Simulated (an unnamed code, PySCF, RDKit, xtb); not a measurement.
# CHOS+: a search for the lowest isomer, part 2 of 2

Task: start from the formula CHOS+ (charge +1), draw up candidate structures, narrow them down in stages, and characterise the one that lies lowest at 400 K.

xtb, the unnamed code and PySCF; isolated molecules. Earlier steps stand in the parts before.

## (12) Density, orbitals and dipole (PBE0/def2-TZVPD)

Contents of input.yaml:

```yaml
crystal:
  periodic: [false, false, false]
  atoms:
    - symbol: C
      position_ang: [-0.024894, 0.755765, 0.434712]
    - symbol: O
      position_ang: [0.080923, 1.651248, 1.099565]
    - symbol: S
      position_ang: [-0.137663, -0.502904, -0.616239]
    - symbol: H
      position_ang: [-0.704807, -1.270950, 0.355931]
basis:
  gaussian: {orbitals: def2-TZVPD}
total_charge: 1
hamiltonian: {xc: pbe0}
output: {forces: true, orbitals: {seedname: orbitals}}
```

Launch:

```bash
$ dft run input.yaml --threads 1 --pin off --max-ram 2610MiB --events-out events.jsonl --progress --plain --runs-dir runs
```

Standard output, shortened:

```text
Warning: RAYON_NUM_THREADS=1 ignored (pool sized by the plan → 1); use --threads N
Functional definition: PBE0
  name "PBE0"
[...]
724 factors; their error is unknown
[...]
mean field -13920.81004694 eV, -511.5803333613 hartree, gradient 1.1e-5 eV, S^2 0.000000; 0 other end points of the search recorded, 0 dependent functions left out
[...]
reference -13920.81006981 eV, -511.5803342014 hartree; 15, 15 occupied and 117, 117 virtual orbitals, 724 factors
Total energy: -13920.81006981 eV, -511.5803342014 hartree
Atom 0 at    -0.024894     0.755765     0.434712 Å, force    -0.000297     0.005799     0.007485 eV/Å
Atom 1 at     0.080923     1.651248     1.099565 Å, force     0.000955     0.001813    -0.001051 eV/Å
Atom 2 at    -0.137663    -0.502904    -0.616239 Å, force     0.003176    -0.001304    -0.011751 eV/Å
Atom 3 at    -0.704807    -1.270950     0.355931 Å, force    -0.003834    -0.006307     0.005317 eV/Å
Dipole moment:    -0.126782    -0.412235    -0.053298 e Å
```

Wall time 6.6 s (1 thread of AMD EPYC (Zen 3), shared host).

## (13) Frequencies after a tight-binding relaxation (GFN2-xTB)

Contents of start.xyz:

```xyz
4
c959
C     -0.024894     0.755765     0.434712
O      0.080923     1.651248     1.099565
S     -0.137663    -0.502904    -0.616239
H     -0.704807    -1.270950     0.355931
```

Launch:

```bash
$ xtb start.xyz --gfn 2 --ohess tight --chrg 1
```

Standard output, shortened:

```text
* xtb version 6.7.1
[...]
          :  # basis functions                  19          :
[...]
          :  # electrons                        16          :
[...]
          :  Hamiltonian                  GFN2-xTB          :
[...]
          :  net charge                          1          :
          :  unpaired electrons                  0          :
[...]
   *** convergence criteria satisfied after 10 iterations ***
[...]
   *** GEOMETRY OPTIMIZATION CONVERGED AFTER 8 ITERATIONS ***
[...]
   *** convergence criteria satisfied after 3 iterations ***
[...]
         ::                     SUMMARY                     ::
         :::::::::::::::::::::::::::::::::::::::::::::::::::::
         :: total energy              -9.427139547109 Eh    ::
         :: gradient norm              0.000100764807 Eh/a0 ::
         :: HOMO-LUMO gap              3.471700193829 eV    ::
         ::.................................................::
         :: SCC energy                -9.534024649652 Eh    ::
         :: -> isotropic ES            0.149838697288 Eh    ::
         :: -> anisotropic ES         -0.005340446551 Eh    ::
         :: -> anisotropic XC          0.002317987973 Eh    ::
         :: -> dispersion             -0.001256716007 Eh    ::
         :: repulsion energy           0.106885102543 Eh    ::
         :: add. restraining           0.000000000000 Eh    ::
         :: total charge               1.000000000000 e     ::
         :::::::::::::::::::::::::::::::::::::::::::::::::::::
[...]
         8        2.0000           -0.6942183             -18.8906 (HOMO)
         9                         -0.5666357             -15.4189 (LUMO)
[...]
     #   Z          covCN         q      C6AA      α(0)
     1   6 C        1.832     0.292    24.543     8.004
     2   8 O        0.860     0.081    14.078     5.031
     3  16 S        1.901     0.343   127.837    19.030
     4   1 H        0.921     0.285     0.756     1.360
[...]
molecular dipole:
                 x           y           z       tot (Debye)
 q only:       -0.472      -0.344       0.205
   full:       -0.495      -0.408       0.208       1.714
molecular quadrupole (traceless):
[...]
          | TOTAL ENERGY               -9.427139547109 Eh   |
          | TOTAL ENTHALPY             -9.407026197711 Eh   |
          | TOTAL FREE ENERGY          -9.436318902332 Eh   |
          | GRADIENT NORM               0.000100819420 Eh/α |
[...]
```

## (14) Electronic excitations (TD-B3LYP/def2-SVPD)

An in-house driver calls PySCF's response routines at TD-B3LYP/def2-SVPD; it has no typed input.

Standard output:

```text
coarse grid: 4416 points
cycle   1  E = -511.4170385416  dE =  9.381e-01  |g| = 7.056e-01  |ddm| = 2.624e+00
cycle   2  E = -510.7551846767  dE =  6.619e-01  |g| = 1.980e+00  |ddm| = 1.733e+00
cycle   3  E = -511.5278841213  dE = -7.727e-01  |g| = 1.300e-01  |ddm| = 1.275e+00
cycle   4  E = -511.5307828732  dE = -2.899e-03  |g| = 8.542e-02  |ddm| = 2.357e-01
cycle   5  E = -511.5329169217  dE = -2.134e-03  |g| = 1.228e-02  |ddm| = 1.205e-01
cycle   6  E = -511.5329557968  dE = -3.888e-05  |g| = 2.286e-03  |ddm| = 2.119e-02
cycle   7  E = -511.5329571441  dE = -1.347e-06  |g| = 3.484e-04  |ddm| = 2.562e-03
final grid: 39536 points
cycle   8  E = -511.5945178797  dE = -5.505e-06  |g| = 3.948e-03  |ddm| = 2.659e-02
cycle   9  E = -511.5945027185  dE =  1.516e-05  |g| = 9.863e-03  |ddm| = 8.479e-03
cycle  10  E = -511.5945207420  dE = -1.802e-05  |g| = 3.105e-04  |ddm| = 6.054e-03
cycle  11  E = -511.5945207646  dE = -2.262e-08  |g| = 1.517e-04  |ddm| = 6.276e-04
cycle  12  E = -511.5945207712  dE = -6.546e-09  |g| = 4.046e-05  |ddm| = 2.107e-04
cycle  13  E = -511.5945207716  dE = -4.200e-10  |g| = 5.856e-06  |ddm| = 4.712e-05
converged SCF energy = -511.5945207716

Static polarisability (au): isotropic 28.115, principal 20.396 22.379 41.570

Singlet excitations
state   eV       nm        f      main configurations
  1   4.9157    252.2   0.00024   H->L 1.00
  2   6.8827    180.1   0.05856   H->L+1 0.73, H-1->L 0.25
  3   7.2744    170.4   0.00024   H->L+2 0.99
  4   8.1206    152.7   0.01192   H->L+3 0.99
  5   8.7381    141.9   0.00186   H-1->L+1 0.95
  6   9.1553    135.4   0.40404   H-1->L 0.65, H->L+1 0.19
  7   9.3434    132.7   0.00006   H-2->L 0.96
  8  10.0051    123.9   0.00559   H-3->L 0.65, H-2->L+1 0.30

Triplet excitations (Tamm-Dancoff, eV): 4.6324 5.2768 6.6109
```

The roots found:

| excited state | energy (eV) | strength |
| --- | --- | --- |
| 1 | 4.916 | 0.0002 |
| 2 | 6.883 | 0.0586 |
| 3 | 7.274 | 0.0002 |
| 4 | 8.121 | 0.0119 |
| 5 | 8.738 | 0.0019 |
| 6 | 9.155 | 0.4040 |
| 7 | 9.343 | 0.0001 |
| 8 | 10.005 | 0.0056 |

## (15) NMR shieldings (GIAO PBE0/pcSseg-1)

An in-house driver calls PySCF's response routines at GIAO PBE0/pcSseg-1; it has no typed input.

Standard output:

```text
coarse grid: 4416 points
cycle   1  E = -511.3407004107  dE =  9.542e-01  |g| = 6.979e-01  |ddm| = 1.999e+00
cycle   2  E = -510.8273362765  dE =  5.134e-01  |g| = 1.814e+00  |ddm| = 1.200e+00
cycle   3  E = -511.4482800334  dE = -6.209e-01  |g| = 1.264e-01  |ddm| = 8.306e-01
cycle   4  E = -511.4511270510  dE = -2.847e-03  |g| = 7.474e-02  |ddm| = 1.661e-01
cycle   5  E = -511.4525988652  dE = -1.472e-03  |g| = 1.372e-02  |ddm| = 8.172e-02
cycle   6  E = -511.4526384691  dE = -3.960e-05  |g| = 2.013e-03  |ddm| = 1.297e-02
cycle   7  E = -511.4526393529  dE = -8.838e-07  |g| = 2.786e-04  |ddm| = 1.481e-03
final grid: 39536 points
cycle   8  E = -511.4841770782  dE =  5.415e-06  |g| = 1.141e-02  |ddm| = 1.463e-02
cycle   9  E = -511.4840890679  dE =  8.801e-05  |g| = 2.498e-02  |ddm| = 1.568e-02
cycle  10  E = -511.4841989498  dE = -1.099e-04  |g| = 1.876e-03  |ddm| = 1.101e-02
cycle  11  E = -511.4841997671  dE = -8.173e-07  |g| = 3.395e-04  |ddm| = 1.931e-03
cycle  12  E = -511.4841997996  dE = -3.249e-08  |g| = 4.920e-05  |ddm| = 3.562e-04
cycle  13  E = -511.4841998003  dE = -7.149e-10  |g| = 1.454e-05  |ddm| = 5.704e-05
converged SCF energy = -511.4841998003

GIAO shielding tensors (ppm)
atom      isotropic    diamagn.    paramagn.     s11        s22        s33       span
  0 C       19.013     264.844    -245.830   -110.575    -92.745    260.360    370.935
  1 O      -67.240     395.037    -462.277   -312.342   -188.459    299.080    611.422
  2 S      625.439    1052.305    -426.866    374.051    608.712    893.552    519.501
  3 H       25.481      24.027       1.454     18.956     22.055     35.431     16.476
```

Isotropic shieldings, averaged over atoms that the bond graph makes equivalent (absolute, not shifts):

| atoms | shielding (ppm) |
| --- | --- |
| C1 | 19.0 |
| O2 | -67.2 |
| S3 | 625.4 |
| H4 | 25.48 |

## (16) One electron fewer at the same geometry (PBE0/def2-TZVPD)

Contents of input.yaml:

```yaml
crystal:
  periodic: [false, false, false]
  atoms:
    - {symbol: C, position_ang: [-0.024894, 0.755765, 0.434712]}
    - {symbol: O, position_ang: [0.080923, 1.651248, 1.099565]}
    - {symbol: S, position_ang: [-0.137663, -0.502904, -0.616239]}
    - {symbol: H, position_ang: [-0.704807, -1.270950, 0.355931]}
basis:
  gaussian: {orbitals: def2-TZVPD}
total_charge: 2
magnetization: {spin_polarized: true, initial_magnetization: 1}
hamiltonian: {xc: {name: PBE0}}
```

Launch:

```bash
$ dft run input.yaml --threads 1 --pin off --max-ram 2610MiB --events-out events.jsonl --progress --plain --runs-dir runs
```

Standard output, shortened:

```text
Warning: RAYON_NUM_THREADS=1 ignored (pool sized by the plan → 1); use --threads N
[... 7 set-up lines as earlier in the session ...]
724 factors; their error is unknown
mean field evaluation 1: about -13872.8591 eV, gradient 8.3e1 eV
mean field evaluation 2: about -13587.3725 eV, gradient 1.9e2 eV
mean field evaluation 4: about -13899.2995 eV, gradient 2.7e1 eV
mean field evaluation 8: about -13901.8855 eV, gradient 2.3e-1 eV
mean field evaluation 16: about -13901.9261 eV, gradient 1.2e-3 eV
mean field -13901.92610509 eV, -510.8863612982 hartree, gradient 1.9e-5 eV, S^2 0.764520; 0 other end points of the search recorded, 0 dependent functions left out
reference -13901.92612311 eV, -510.8863619605 hartree; 15, 14 occupied and 117, 118 virtual orbitals, 724 factors
Total energy: -13901.92612311 eV, -510.8863619605 hartree
```

It took 9.3 s on 1 thread of AMD EPYC (Zen 3), shared host.

Difference from the parent: 18.88 eV.

## (17) One electron more at the same geometry (PBE0/def2-TZVPD)

Contents of input.yaml:

```yaml
crystal:
  periodic: [false, false, false]
  atoms:
    - symbol: C
      position_ang: [-0.024894, 0.755765, 0.434712]
    - symbol: O
      position_ang: [0.080923, 1.651248, 1.099565]
    - symbol: S
      position_ang: [-0.137663, -0.502904, -0.616239]
    - symbol: H
      position_ang: [-0.704807, -1.270950, 0.355931]
basis:
  gaussian: {orbitals: def2-TZVPD}
magnetization: {spin_polarized: true, initial_magnetization: 1}
hamiltonian: {xc: pbe0}
scf: {lower_state_search: "off"}
```

Launch:

```bash
$ dft run input.yaml --threads 1 --pin off --max-ram 2610MiB --events-out events.jsonl --progress --plain --runs-dir runs
```

Standard output, shortened:

```text
Warning: RAYON_NUM_THREADS=1 ignored (pool sized by the plan → 1); use --threads N
[... 2 set-up lines as earlier in the session ...]
[...]
724 factors; their error is unknown
[...]
mean field -13927.46684958 eV, -511.8249663460 hartree, gradient 4.2e-6 eV, S^2 0.755611; 0 other end points of the search recorded, 0 dependent functions left out
reference -13927.46688965 eV, -511.8249678187 hartree; 16, 15 occupied and 116, 117 virtual orbitals, 724 factors
Total energy: -13927.46688965 eV, -511.8249678187 hartree
Checks for a lower state left out: stability, starts, cluster_reference, orbital_swaps, neighbouring_geometries, increment
```

Wall time 6.3 s (1 thread of AMD EPYC (Zen 3), shared host).

Parent less the species with the added electron: 6.66 eV.

## (18) The triplet at the same geometry (PBE0/def2-TZVPD)

Contents of input.yaml:

```yaml
crystal:
  periodic: [false, false, false]
  atoms:
    - {symbol: C, position_ang: [-0.024894, 0.755765, 0.434712]}
    - {symbol: O, position_ang: [0.080923, 1.651248, 1.099565]}
    - {symbol: S, position_ang: [-0.137663, -0.502904, -0.616239]}
    - {symbol: H, position_ang: [-0.704807, -1.270950, 0.355931]}
basis:
  gaussian:
    orbitals: def2-TZVPD
total_charge: 1
magnetization:
  spin_polarized: true
  initial_magnetization: 2
hamiltonian:
  xc: {name: PBE0}
```

Launch:

```bash
$ dft run input.yaml --threads 1 --pin off --max-ram 2610MiB --events-out events.jsonl --progress --plain --runs-dir runs
```

Standard output, shortened:

```text
Warning: RAYON_NUM_THREADS=1 ignored (pool sized by the plan → 1); use --threads N
[... 7 set-up lines as earlier in the session ...]
724 factors; their error is unknown
mean field evaluation 1: about -13900.2996 eV, gradient 6.1e1 eV
mean field evaluation 2: about -13689.2279 eV, gradient 1.8e2 eV
mean field evaluation 4: about -13914.7828 eV, gradient 1.9e1 eV
mean field evaluation 8: about -13916.0847 eV, gradient 1.5e-1 eV
mean field evaluation 16: about -13916.1250 eV, gradient 1.8e-3 eV
mean field -13916.12503976 eV, -511.4081625228 hartree, gradient 3.0e-5 eV, S^2 2.014836; 1 other end points of the search recorded, 0 dependent functions left out
reference -13916.12506699 eV, -511.4081635235 hartree; 16, 14 occupied and 116, 118 virtual orbitals, 724 factors
Total energy: -13916.12506699 eV, -511.4081635235 hartree
```

Wall time 13 s (1 thread of AMD EPYC (Zen 3), shared host).

It lies 4.69 eV above the singlet.

## (19) Stability of the closed-shell solution (PBE0/def2-SVP)

Edit start.xyz of step 13 so:

```diff
@@ -1,3 +1,3 @@
 4
-c959
+CHOS
 C     -0.024894     0.755765     0.434712
```

Contents of calc.py:

```python
# O=C=[SH+]
from pyscf import gto, dft

mol = gto.Mole()
mol.atom = 'start.xyz'
mol.max_memory = 1860
mol.basis = 'def2-svp'
mol.spin = 0
mol.verbose = 3
mol.charge = 1
mol.build()

mf = dft.RKS(mol, xc='pbe0')
mf = mf.density_fit(auxbasis='def2-universal-jkfit')
mf.grids.level = 3
mf.max_cycle = 100
mf.kernel()
if not mf.converged:
    mf = mf.newton().run(mf.mo_coeff, mf.mo_occ)

etot = mf.e_tot
print(f'total energy: {etot:.8f} hartree')
mo_i, mo_e, stable_i, stable_e = mf.stability(internal=True, external=True, return_status=True)
print('stable: internal', stable_i, 'external', stable_e)
```

Launch:

```bash
$ OMP_NUM_THREADS=1 python calc.py
```

Standard output:

```text
converged SCF energy = -511.304350300471
total energy: -511.30435030 hartree
<class 'pyscf.df.df_jk.DFRKS'> wavefunction is stable in the internal stability analysis
<class 'pyscf.df.df_jk.DFRKS'> wavefunction is stable in the real -> complex stability analysis
<class 'pyscf.df.df_jk.DFRKS'> wavefunction is stable in the RHF/RKS -> UHF/UKS stability analysis
stable: internal True external True
```

## (20) What came out

The summary covers parts 1 to 2.

| quantity | value |
| --- | --- |
| lowest structure found | O=C=[SH+], singlet, Cs |
| next finalist | OC#[S+], singlet, 5.6 kcal/mol higher in G |
| share at equilibrium, among the finalists | 99.9 % |
| funnel | 18 starts, 6 minima at GFN2-xTB, 7 screening runs, 3 relaxed, 3 ranked |
| harmonic wavenumbers, lowest and highest (PBE0-D4/def2-TZVP) | 409 and 2584 cm⁻¹ |
| rotational constants, same geometry | 9.279, 0.1922, 0.1883 cm⁻¹ |
| HOMO energy (PBE0/def2-TZVPD) | -16.18 eV |
| LUMO energy (PBE0/def2-TZVPD) | -9.19 eV |
| HOMO–LUMO gap (PBE0/def2-TZVPD) | 6.99 eV |
| lowest excitation (TD-B3LYP/def2-SVPD) | 4.92 eV (f = 0.000) |
| strongest of the states computed, same level | 9.16 eV (f = 0.404) |
| lowest triplet excitation, same level, Tamm-Dancoff | 4.63 eV |
| vertical ionisation energy | 18.88 eV |
| vertical recombination energy (electron added) | 6.66 eV |
| vertical triplet less singlet | +4.69 eV |

**Reading.** `O=C=[SH+]` comes out lowest. Among the finalists first place is clear (5.6 kcal/mol); structures outside the list aren't covered. HF/STO-3G, r2SCAN-D4/def2-SVP, PBE0-D4/def2-TZVP, HF/def2-TZVPP and MP2/def2-TZVPP already put its bonding pattern lowest among the structures in one piece; GFN2-xTB favours the singlet OC#[S+]. A large T1 diagnostic among the finalists warns that one reference determinant may not suffice. It concerns: the finalist C1=[S+]O1 (singlet). The search is not exhaustive (a finite list of starts, one conformer a finalist), so a lower isomer can't be ruled out.
